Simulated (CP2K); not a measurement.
# BLYP-D3(BJ)/DZVP-MOLOPT-SR-GTH (core potential) run of C2H6 (ethane)

Aim: the vertical ionisation energy of C2H6 (ethane) at BLYP-D3(BJ)/DZVP-MOLOPT-SR-GTH (core potential), from 2 runs. 

The results are computed with CP2K 2026.2.

1 further run of the same task is left out (set aside as unsound or not needed).

**1. Starting point**

C2H6: 8 atoms, total charge 0, spin state singlet. As SMILES, `CC`. The coordinates come from a PBE0-D4/def2-TZVP relaxation.

Bond lengths: C1–C2 1.519 Å, C1–H3 1.093 Å, C1–H4 1.093 Å, C1–H5 1.093 Å, C2–H6 1.093 Å, C2–H7 1.093 Å, C2–H8 1.093 Å. Some angles: C1–C2–H6 111.4°, C1–C2–H7 111.4°, C1–C2–H8 111.4°, C2–C1–H3 111.4°, C2–C1–H4 111.4°, C2–C1–H5 111.4°, H6–C2–H7 107.5°, H6–C2–H8 107.5°, H7–C2–H8 107.5°, H3–C1–H4 107.5°.

**2. The energy at BLYP-D3(BJ)/DZVP-MOLOPT-SR-GTH (core potential)**

qs.inp

```
&GLOBAL
  PROJECT_NAME qs
  RUN_TYPE ENERGY
  PRINT_LEVEL MEDIUM
&END GLOBAL

&FORCE_EVAL
  METHOD QUICKSTEP
  &DFT
    BASIS_SET_FILE_NAME BASIS_MOLOPT
    POTENTIAL_FILE_NAME GTH_POTENTIALS
    CHARGE 0
    MULTIPLICITY 1
    &QS
      METHOD GPW
      EPS_DEFAULT 1.0E-10
    &END QS
    &MGRID
      CUTOFF 400
      REL_CUTOFF 50
      NGRIDS 4
    &END MGRID
    &POISSON
      PERIODIC NONE
      POISSON_SOLVER MULTIPOLE
    &END POISSON
    &SCF
      SCF_GUESS ATOMIC
      EPS_SCF 1.0E-06
      MAX_SCF 80
      ADDED_MOS 10
      &DIAGONALIZATION
        ALGORITHM STANDARD
      &END DIAGONALIZATION
      &MIXING
        METHOD DIRECT_P_MIXING
        ALPHA 0.4
      &END MIXING
    &END SCF
    &XC
      &XC_FUNCTIONAL BLYP
      &END XC_FUNCTIONAL
      &VDW_POTENTIAL
        POTENTIAL_TYPE PAIR_POTENTIAL
        &PAIR_POTENTIAL
          TYPE DFTD3(BJ)
          PARAMETER_FILE_NAME dftd3.dat
          REFERENCE_FUNCTIONAL BLYP
          R_CUTOFF 15
        &END PAIR_POTENTIAL
      &END VDW_POTENTIAL
    &END XC
    &PRINT
      &MOMENTS
        PERIODIC F
        REFERENCE COM
        MAX_MOMENT 1
      &END MOMENTS
      &MO ON
        ENERGIES T
        OCCUPATION_NUMBERS T
        NDIGITS 6
        &EACH
          QS_SCF 0
        &END EACH
        ADD_LAST NUMERIC
      &END MO
      &HIRSHFELD OFF
      &END HIRSHFELD
    &END PRINT
  &END DFT
  &SUBSYS
    &CELL
      ABC [angstrom] 9.8 9.3 9.9
      PERIODIC NONE
    &END CELL
    &COORD
      C     -0.326800     0.132200    -0.672500
      C      0.326800    -0.132200     0.672500
      H      0.070500    -0.529600    -1.445900
      H     -1.407100    -0.025700    -0.629000
      H     -0.158600     1.160200    -1.002400
      H     -0.070400     0.529600     1.445900
      H      1.407100     0.025600     0.628900
      H      0.158500    -1.160100     1.002500
    &END COORD
    &TOPOLOGY
      &CENTER_COORDINATES
      &END CENTER_COORDINATES
    &END TOPOLOGY
    &KIND C
      BASIS_SET DZVP-MOLOPT-SR-GTH-q4
      POTENTIAL GTH-BLYP-q4
    &END KIND
    &KIND H
      BASIS_SET DZVP-MOLOPT-SR-GTH-q1
      POTENTIAL GTH-BLYP-q1
    &END KIND
  &END SUBSYS
&END FORCE_EVAL
```

The run is started by

```console
OMP_NUM_THREADS=1 cp2k.psmp qs.inp > qs.out
```

Output:

```text
CP2K| version string:                                       CP2K version 2026.2
[...]
 GLOBAL| Method name                                                        CP2K
[...]
 GLOBAL| Run type                                                         ENERGY
[...]
 DFT| Spin restricted Kohn-Sham (RKS) calculation                            RKS
 DFT| Multiplicity                                                             1
[...]
 DFT| Charge                                                                   0
[...]
 FUNCTIONAL| BECKE88:
 FUNCTIONAL| LYP:
[...]
 QS| Method:                                                                 GPW
[...]
 QS| Density cutoff [a.u.]:                                                200.0
[...]
 QS| Relative density cutoff [a.u.]:                                        25.0
[...]
                             - Atoms:                                          8
[...]
                             - Spherical basis functions:                     56
[...]
 Number of electrons:                                                         14
[...]
     1 P_Mix/Diag. 0.40E+00    1.7     0.90663941       -13.9711935118 -1.40E+01
[...]
    11 DIIS/Diag.  0.11E-05    1.4     0.00000049       -14.9104949423 -1.74E-12
  *** SCF run converged in    11 steps ***
[...]
  Overlap energy of the core charge distribution:               0.00000171559274
  Self energy of the core charge distribution:                -35.16482186869105
  Core Hamiltonian energy:                                     11.51504650346011
  Hartree energy:                                              14.36875525080362
  Exchange-correlation energy:                                 -5.62273778695817
  Dispersion energy:                                           -0.00673875653855
  Total energy:                                               -14.91049494233130
[...]
                     Mulliken Population Analysis
 #  Atom  Element  Kind  Atomic population                           Net charge
       1     C        1          4.214127                             -0.214127
       2     C        1          4.214104                             -0.214104
       3     H        2          0.928614                              0.071386
       4     H        2          0.928621                              0.071379
       5     H        2          0.928637                              0.071363
       6     H        2          0.928625                              0.071375
       7     H        2          0.928621                              0.071379
       8     H        2          0.928652                              0.071348
 # Total charge                             14.000000                  0.000000
[...]
  Dipole moment [Debye]
    X=  0.4114659E-05 Y= -0.1083484E-04 Z=  0.2484278E-04  Total=      0.0000274
 ENERGY| Total FORCE_EVAL ( QS ) energy [hartree]            -14.910494942331303
[...]
```

It took 21 s on 1 thread of Intel Xeon Platinum 8488C (Sapphire Rapids), shared host; peak memory 0.8 GiB.

**3. The doublet cation**

molecule.xyz

```xyz
8

C     -0.326800     0.132200    -0.672500
C      0.326800    -0.132200     0.672500
H      0.070500    -0.529600    -1.445900
H     -1.407100    -0.025700    -0.629000
H     -0.158600     1.160200    -1.002400
H     -0.070400     0.529600     1.445900
H      1.407100     0.025600     0.628900
H      0.158500    -1.160100     1.002500
```

gas.inp

```
&force_eval
  method QUICKSTEP
  &dft
    basis_set_file_name BASIS_MOLOPT
    potential_file_name GTH_POTENTIALS
    charge 1
    multiplicity 2
    uks T
    &qs
      method GPW
      eps_default 1.0E-10
    &end qs
    &mgrid
      cutoff 400
      rel_cutoff 50
      ngrids 4
    &end mgrid
    &poisson
      periodic NONE
      poisson_solver MULTIPOLE
    &end poisson
    &scf
      scf_guess ATOMIC
      eps_scf 1.0E-06
      max_scf 40
      &ot ON
        minimizer DIIS
        preconditioner FULL_SINGLE_INVERSE
      &end ot
      &outer_scf
        eps_scf 1.0E-06
        max_scf 8
      &end outer_scf
    &end scf
    &xc
      &xc_functional BLYP
      &end xc_functional
      &vdw_potential
        potential_type PAIR_POTENTIAL
        &pair_potential
          type DFTD3(BJ)
          parameter_file_name dftd3.dat
          reference_functional BLYP
          r_cutoff 15
        &end pair_potential
      &end vdw_potential
    &end xc
    &print
      &moments
        periodic F
        reference COM
        max_moment 1
      &end moments
      &mo_cubes
        nlumo 5
        nhomo -1
        write_cube F
      &end mo_cubes
      &hirshfeld OFF
      &end hirshfeld
    &end print
  &end dft
  &subsys
    &cell
      abc [angstrom] 9.8 9.3 9.9
      periodic NONE
    &end cell
    &topology
      coord_file_name molecule.xyz
      coord_file_format XYZ
      &center_coordinates
      &end center_coordinates
    &end topology
    &kind C
      basis_set DZVP-MOLOPT-SR-GTH-q4
      potential GTH-BLYP-q4
    &end kind
    &kind H
      basis_set DZVP-MOLOPT-SR-GTH-q1
      potential GTH-BLYP-q1
    &end kind
  &end subsys
&end force_eval
&global
  project_name gas
  run_type ENERGY
  print_level MEDIUM
&end global
```

The run is started by

```console
OMP_NUM_THREADS=1 cp2k.psmp -i gas.inp -o gas.out
```

Output, shortened:

```text
CP2K| version string:                                       CP2K version 2026.2
[...]
 GLOBAL| Method name                                                        CP2K
[...]
 GLOBAL| Run type                                                         ENERGY
[...]
 DFT| Spin unrestricted (spin-polarized) Kohn-Sham calculation               UKS
 DFT| Multiplicity                                                             2
[...]
 DFT| Charge                                                                   1
[...]
 FUNCTIONAL| BECKE88:
 FUNCTIONAL| LYP:
[...]
 QS| Method:                                                                 GPW
[...]
 QS| Density cutoff [a.u.]:                                                200.0
[...]
 QS| Relative density cutoff [a.u.]:                                        25.0
[...]
                             - Atoms:                                          8
[...]
                             - Spherical basis functions:                     56
[...]
 Number of electrons:                                                          7
[...]
     1 OT DIIS     0.80E-01    2.5     0.10922405       -13.2500376899 -1.33E+01
[...]
    10 OT DIIS     0.80E-01    2.6     0.00000094       -14.4767878343 -1.11E-09
  *** SCF run converged in    10 steps ***
[...]
  Overlap energy of the core charge distribution:               0.00000171559274
  Self energy of the core charge distribution:                -35.16482186869105
  Core Hamiltonian energy:                                     11.11435414414833
  Hartree energy:                                              14.83196159119295
  Exchange-correlation energy:                                 -5.25154465998701
  Dispersion energy:                                           -0.00673875653855
  Total energy:                                               -14.47678783428259
[...]
                     Mulliken Population Analysis
 #  Atom  Element  Kind  Atomic population (alpha,beta) Net charge  Spin moment
       1     C        1         2.087054     1.873797     0.039148     0.213257
       2     C        1         2.087038     1.873787     0.039175     0.213251
       3     H        2         0.502146     0.325576     0.172278     0.176569
[...]
  Dipole moment [Debye]
    X=  0.5014943E-04 Y=  0.1428353E-04 Z= -0.2586617E-04  Total=      0.0000582
[...]
 HOMO - LUMO gap [eV] :    0.059158
 ENERGY| Total FORCE_EVAL ( QS ) energy [hartree]            -14.476787834282586
[...]
```

It took 2.6 min on 1 thread of Intel Xeon Platinum 8488C (Sapphire Rapids), shared host; peak memory 1 GiB.

**4. Summary of results**

At BLYP-D3(BJ)/DZVP-MOLOPT-SR-GTH (core potential):

| quantity | value |
| --- | --- |
| singlet C2H6: total energy | -14.91049 Eh |
| singlet C2H6: dipole moment | 0.00 D |
| singlet C2H6: HOMO energy | -7.97 eV |
| singlet C2H6: LUMO energy | 4.60 eV |
| singlet C2H6: HOMO–LUMO gap | 12.58 eV |
| singlet C2H6: dispersion energy | -17.69 kJ/mol |
| doublet cation: total energy | -14.47679 Eh |
| doublet cation: HOMO energy (highest over α and β) | -15.69 eV |
| doublet cation: LUMO energy (lowest over α and β) | -15.63 eV |
| doublet cation: dispersion energy | -17.69 kJ/mol |
| doublet cation: ⟨S²⟩ | 0.752 |
| vertical ionisation energy (to the doublet cation) | 11.802 eV |

In words: The vertical ionisation energy comes to 11.80 eV (1139 kJ/mol). The negative HOMO energy of the first species, 7.97 eV, lies 3.83 eV below that difference.
